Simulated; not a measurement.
# One shape, several levels: triplet C2H3ClF2

We compute a comparison of 6 runs (UHF/STO-3G, U-wB97X/cc-pVDZ, UB3LYP/cc-pVDZ, UCAM-B3LYP/cc-pVDZ, UHSE06/cc-pVDZ, UBCCD(T)/cc-pVDZ) of triplet C2H3ClF2. 

The results are computed with an electronic-structure code.

55 further runs of the same task are left out: 1 that didn't finish, 54 set aside as unsound or not needed. Runs told in other sessions of the task aren't counted.

### Step 1. Starting point

The species is C2H3ClF2 (8 atoms), meant as a triplet with charge 0. SMILES of the parent species: `CC(F)(F)Cl`. Geometry: relaxed at PBE0-D4/def2-TZVP. That shape belongs to the parent species and isn't relaxed for this state.

Bond lengths: C1–C2 1.499 Å, C2–F3 1.343 Å, C2–F4 1.343 Å, C2–Cl5 1.781 Å, C1–H6 1.088 Å, C1–H7 1.091 Å, C1–H8 1.088 Å. Some angles: C1–C2–F3 111.0°, C1–C2–F4 111.0°, C1–C2–Cl5 112.0°, F3–C2–F4 106.8°, F3–C2–Cl5 107.9°, F4–C2–Cl5 107.9°, C2–C1–H6 109.7°, C2–C1–H7 108.3°, C2–C1–H8 109.7°, H6–C1–H7 109.7°.

### Step 2. A single-point energy at UHF/STO-3G (run 1)

Input file in.yaml:

```yaml
crystal:
  periodic: [false, false, false]
  atoms:
    - {symbol: C, position_ang: [-0.591960, -0.305640, 0.477310]}
    - {symbol: C, position_ang: [0.524930, 0.179790, -0.395910]}
    - {symbol: F, position_ang: [1.713900, 0.014330, 0.206290]}
    - {symbol: F, position_ang: [0.571970, -0.511300, -1.546500]}
    - {symbol: Cl, position_ang: [0.352900, 1.905700, -0.801400]}
    - {symbol: H, position_ang: [-0.600880, 0.257090, 1.409000]}
    - {symbol: H, position_ang: [-0.428120, -1.363800, 0.687730]}
    - {symbol: H, position_ang: [-1.542750, -0.176190, -0.036530]}
basis:
  gaussian: {orbitals: STO-3G}
output: {orbitals: {seedname: orbitals}}
magnetization: {spin_polarized: true, initial_magnetization: 2}
hamiltonian: {xc: hf}
accuracy: high
```

Command:

```
$ dft run in.yaml --threads 1 --pin off --max-ram 3480MiB --events-out events.jsonl --progress --plain --runs-dir runs
```

Output:

```text
Warning: RAYON_NUM_THREADS=1 ignored (pool sized by the plan → 1); use --threads N
Functional definition: HF
  name "HF"
  exchange = exact_x
  correlation = 0
659 factors; integrals over basis functions are off by at most 2.5e-8 eV
mean field evaluation 1: about -19773.8595 eV, gradient 2.1e1 eV
mean field evaluation 2: about -19774.1865 eV, gradient 2.1e1 eV
mean field evaluation 4: about -19778.5650 eV, gradient 3.4e0 eV
mean field evaluation 8: about -19779.7361 eV, gradient 1.3e0 eV
mean field evaluation 16: about -19780.1176 eV, gradient 3.4e-5 eV
mean field evaluation 32: about -19780.0480 eV, gradient 4.9e-1 eV
mean field evaluation 64: about -19779.8629 eV, gradient 8.6e-1 eV
mean field evaluation 96: about -19780.0362 eV, gradient 6.2e-1 eV
mean field evaluation 128: about -19779.4116 eV, gradient 1.1e0 eV
mean field -19780.11762640 eV, -726.9059153248 hartree, gradient 2.7e-8 eV, S^2 2.005012; 4 other end points of the search recorded, 0 dependent functions left out
reference -19780.11762640 eV, -726.9059153248 hartree; 26, 24 occupied and 6, 8 virtual orbitals, 659 factors
Total energy: -19780.11762640 eV, -726.9059153248 hartree
```

Wall time 1.2 s (1 thread of Arm Neoverse V1, shared host); peak memory 0.098 GiB.

### Step 3. A single-point energy at U-wB97X/cc-pVDZ (run 2)

Input file run.yaml:

```yaml
crystal:
  periodic: [false, false, false]
  atoms:
    - symbol: C
      position_ang: [-0.591960, -0.305640, 0.477310]
    - symbol: C
      position_ang: [0.524930, 0.179790, -0.395910]
    - symbol: F
      position_ang: [1.713900, 0.014330, 0.206290]
    - symbol: F
      position_ang: [0.571970, -0.511300, -1.546500]
    - symbol: Cl
      position_ang: [0.352900, 1.905700, -0.801400]
    - symbol: H
      position_ang: [-0.600880, 0.257090, 1.409000]
    - symbol: H
      position_ang: [-0.428120, -1.363800, 0.687730]
    - symbol: H
      position_ang: [-1.542750, -0.176190, -0.036530]
basis:
  gaussian:
    orbitals: cc-pVDZ
magnetization:
  spin_polarized: true
  initial_magnetization: 2
hamiltonian:
  xc: {name: wB97X}
accuracy: high
output: {orbitals: {seedname: orbitals}}
```

Command:

```
$ dft run run.yaml --threads 1 --pin off --max-ram 3480MiB --events-out events.jsonl --progress --plain --runs-dir runs
```

Output:

```text
Warning: RAYON_NUM_THREADS=1 ignored (pool sized by the plan → 1); use --threads N
Functional definition: wB97X
  name "wB97X"
  parameter omega = 0.3/bohr
  parameter cx = 0.157706
  parameter cx1 = 0.726479
  parameter cx2 = 1.04760
  parameter cx3 = -5.70635
  parameter cx4 = 13.2794
  parameter css1 = -4.33879
  parameter css2 = 18.2308
  parameter css3 = -31.7430
  parameter css4 = 17.2901
  parameter cos1 = 2.37031
  parameter cos2 = -11.3995
  parameter cos3 = 6.58405
  parameter cos4 = -3.78132
  exchange = spin_sum(e_x_unif_sr(omega)*poly(b97_u_x, 1 - cx, cx1, cx2, cx3, cx4)) + cx*exact_x_sr(omega)
      + exact_x_lr(omega)
  correlation = spin_sum(e_c_pw_same_spin*poly(b97_u_same, 1, css1, css2, css3, css4))
      + integral(e_c_pw_opposite_spin*poly(b97_u_opposite, 1, cos1, cos2, cos3, cos4))
2086 factors; integrals over basis functions are off by at most 3.6e-9 eV
326 factors; integrals over basis functions are off by at most 2.2e-9 eV
mean field evaluation 1: about -20067.5461 eV, gradient 2.6e1 eV
mean field evaluation 2: about -20068.6326 eV, gradient 2.3e1 eV
mean field evaluation 4: about -20070.3709 eV, gradient 1.5e0 eV
mean field evaluation 8: about -20070.5912 eV, gradient 9.6e-2 eV
mean field evaluation 16: about -20070.5926 eV, gradient 1.4e-2 eV
mean field evaluation 32: about -20070.5926 eV, gradient 2.0e-8 eV
mean field -20070.59261502 eV, -737.5806742656 hartree, gradient 2.7e-8 eV, S^2 2.004562; 4 other end points of the search recorded, 0 dependent functions left out
reference -20070.59261309 eV, -737.5806741949 hartree; 26, 24 occupied and 63, 65 virtual orbitals, 2086 factors
Total energy: -20070.59261309 eV, -737.5806741949 hartree
```

Wall time 3 min (1 thread of Arm Neoverse V1, shared host); peak memory 0.9 GiB.

Run 3 isn't shown in full; the table further down has it.

### Step 4. A single-point energy at UCAM-B3LYP/cc-pVDZ (run 4)

Input file run.yaml:

```yaml
crystal:
  periodic: [false, false, false]
  atoms:
    - {symbol: C, position_ang: [-0.591960, -0.305640, 0.477310]}
    - {symbol: C, position_ang: [0.524930, 0.179790, -0.395910]}
    - {symbol: F, position_ang: [1.713900, 0.014330, 0.206290]}
    - {symbol: F, position_ang: [0.571970, -0.511300, -1.546500]}
    - {symbol: Cl, position_ang: [0.352900, 1.905700, -0.801400]}
    - {symbol: H, position_ang: [-0.600880, 0.257090, 1.409000]}
    - {symbol: H, position_ang: [-0.428120, -1.363800, 0.687730]}
    - {symbol: H, position_ang: [-1.542750, -0.176190, -0.036530]}
basis:
  gaussian:
    orbitals: cc-pVDZ
magnetization:
  spin_polarized: true
  initial_magnetization: 2
hamiltonian:
  xc: {name: CAM-B3LYP}
accuracy: high
output:
  orbitals: {seedname: orbitals}
```

Command:

```
$ dft run run.yaml --threads 1 --pin off --max-ram 3480MiB --events-out events.jsonl --progress --plain --runs-dir runs
```

Output:

```text
Warning: RAYON_NUM_THREADS=1 ignored (pool sized by the plan → 1); use --threads N
Functional definition: CAM-B3LYP
  name "CAM-B3LYP"
  parameter alpha = 0.19
  parameter beta = 0.46
  parameter omega = 0.33/bohr
  parameter ac = 0.81
  exchange = (1 - alpha - beta)*b88_x + beta*b88_x_sr(omega) + alpha*exact_x + beta*exact_x_lr(omega)
  correlation = (1 - ac)*vwn5_c + ac*lyp_c
2086 factors; integrals over basis functions are off by at most 3.6e-9 eV
371 factors; integrals over basis functions are off by at most 2.0e-9 eV
mean field evaluation 1: about -20066.4778 eV, gradient 2.9e1 eV
mean field evaluation 2: about -20066.7873 eV, gradient 2.9e1 eV
mean field evaluation 4: about -20070.0646 eV, gradient 1.4e0 eV
mean field evaluation 8: about -20070.3086 eV, gradient 7.7e-2 eV
mean field evaluation 16: about -20070.3089 eV, gradient 1.2e-2 eV
mean field evaluation 32: about -20070.3068 eV, gradient 6.4e-2 eV
mean field -20070.30942531 eV, -737.5702672357 hartree, gradient 8.4e-8 eV, S^2 2.004066; 4 other end points of the search recorded, 0 dependent functions left out
reference -20070.30944231 eV, -737.5702678604 hartree; 26, 24 occupied and 63, 65 virtual orbitals, 2086 factors
Total energy: -20070.30944231 eV, -737.5702678604 hartree
```

It took 39 s on 1 thread of Arm Neoverse V1, shared host; peak memory 0.54 GiB.

Run 5 isn't shown in full; the table further down has it.

### Step 5. A single-point energy at UBCCD(T)/cc-pVDZ (run 6)

Input file molecule.yaml:

```yaml
crystal:
  periodic: [false, false, false]
  atoms:
    - {symbol: C, position_ang: [-0.591960, -0.305640, 0.477310]}
    - {symbol: C, position_ang: [0.524930, 0.179790, -0.395910]}
    - {symbol: F, position_ang: [1.713900, 0.014330, 0.206290]}
    - {symbol: F, position_ang: [0.571970, -0.511300, -1.546500]}
    - {symbol: Cl, position_ang: [0.352900, 1.905700, -0.801400]}
    - {symbol: H, position_ang: [-0.600880, 0.257090, 1.409000]}
    - {symbol: H, position_ang: [-0.428120, -1.363800, 0.687730]}
    - {symbol: H, position_ang: [-1.542750, -0.176190, -0.036530]}
basis:
  gaussian:
    orbitals: cc-pVDZ
magnetization:
  spin_polarized: true
  initial_magnetization: 2
correlation:
  method: bccd_t
  frozen_orbitals: {C: 1, Cl: 5, F: 1, H: 0}
accuracy: high
scf:
  omitted_lower_state_checks: [cluster_reference, increment]
```

Command:

```
$ dft run molecule.yaml --threads 1 --pin off --max-ram 3480MiB --events-out events.jsonl --progress --plain --runs-dir runs
```

Output:

```text
Warning: RAYON_NUM_THREADS=1 ignored (pool sized by the plan → 1); use --threads N
[... 14 lines left out ...]
9 core orbitals not correlated: weight in the atoms' cores, before any rotation towards them, 1.000 or more for the frozen orbitals, at most 0.000 for the correlated occupied ones
[... 41 lines left out ...]
Total energy: -20039.44950111 eV, -736.4361859391 hartree
Checks for a lower state left out: cluster_reference, increment
```

Run time: 4.3 min. Hardware: 1 thread of Arm Neoverse V1, shared host; peak memory 1.6 GiB.

### Step 6. The series

```tsv
run	level	frozen core orbitals	energy (Eh)	HOMO energy (eV)	⟨S²⟩	wall time
1	UHF/STO-3G	–	-726.905915	-2.62	2.005	1.2 s
2	U-wB97X/cc-pVDZ	–	-737.580674	-4.17	2.005	3 min
3	UB3LYP/cc-pVDZ	–	-737.661764	-1.64	2.003	40 s
4	UCAM-B3LYP/cc-pVDZ	–	-737.570268	-3.22	2.004	39 s
5	UHSE06/cc-pVDZ	–	-737.202048	-1.51	2.004	41 s
6	UBCCD(T)/cc-pVDZ	9	-736.436186	–	2.014	4.3 min
```

### Step 7. Results

| quantity | value |
| --- | --- |
| run 6: total energy | -736.43619 Eh |
| run 6: correlation energy (9 core orbitals frozen) | -817.4 mEh |
| run 6: (T) correction | -19.48 mEh |
| run 6: ⟨S²⟩ of the reference determinant | 2.014 |

In words: Totals of different functionals can't be ranked against each other. In run 1 the basis is minimal, so the values are rough. All runs together took 9.3 min, the longest 4.3 min.
